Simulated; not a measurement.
Species: CH₇AlN₂O, net charge 0, singlet state. 
Geometry from a B3LYP-D3(BJ)/def2-TZVP optimisation:
```
Al
O 1 1.6907
C 2 1.4016 1 135.85
H 3 1.0946 2 110.14 1 -124.27
H 3 1.0948 4 107.94 2 120.51
H 3 1.0973 4 107.74 5 116.16
N 1 1.7662 2 117.32 3 179.41
H 7 1.0064 1 125.73 2 179.55
H 7 1.0070 8 110.50 1 179.88
N 1 1.7712 2 120.96 3 -0.57
H 10 1.0070 1 124.75 2 -0.81
H 10 1.0071 11 110.00 1 179.87
```


Wanted: enthalpy of formation at 298 K (from the atomisation energy, B3LYP-D3(BJ)/def2-TZVP harmonic zero-point and thermal terms from the program, and the atoms' enthalpies of formation in the G2/97 table; no spin-orbit terms, and no core term in the frozen-core levels), in eV. Correlated levels leave the core frozen unless marked. UHF or UKS for open shells. Spin-orbit coupling is left out. Non-relativistic. The coupled-cluster limit lacks core correlation, which all-electron functionals hold. Basis-set limits of correlation are two-point, X^-3; Hartree-Fock from the larger set.

```json
[
 {"level": "HF/6-31G*", "program": "unnamed code", "enthalpy of formation at 298 K (eV)": "10.17"},
 {"level": "SVWN5/def2-TZVPD", "program": "unnamed code", "enthalpy of formation at 298 K (eV)": "-11.09"},
 {"level": "PBE0/6-31G*", "program": "unnamed code", "enthalpy of formation at 298 K (eV)": "-3.29"},
 {"level": "B2PLYP/def2-TZVPD", "program": "unnamed code", "enthalpy of formation at 298 K (eV)": "-4.15"},
 {"level": "MP2/cc-pV(D+d)Z", "program": "unnamed code", "enthalpy of formation at 298 K (eV)": "-0.82"}
]
```

Task: What does CCSD(T)/CBS(aug-cc-pV(T+d)Z,aug-cc-pV(Q+d)Z) give?

Result: -4.81 eV, so MP2/cc-pV(D+d)Z differs from it by 3.99 eV.
